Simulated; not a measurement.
Z-matrix (Å, degrees):
```
C
C 1 1.3311
H 2 1.0812 1 120.64
H 2 1.0815 3 117.71 1 180.00
H 1 1.0835 2 121.30 3 0.00
C 1 1.4256 5 115.74 2 -180.00
N 6 1.1524 5 151.60 1 -180.00
```
Charge +1, spin multiplicity 2.

Calculation: frozen-core CCSD(T)/def2-TZVPP // B3LYP-D3(BJ)/def2-TZVP. The geometry is that of the parent before the electron was removed.

The HF energy comes out as -169.48330 Ha and the MP2 correlation energy is -0.57601 Ha.

Question: Estimate the CCSD correlation energy, the (T) correction, the total energy and the T1 diagnostic.

Answer: 
CCSD correlation energy: -0.61698 Ha
(T) correction: -0.03013 Ha
CCSD(T) total energy: -170.13040 Ha
T1 diagnostic: 0.034
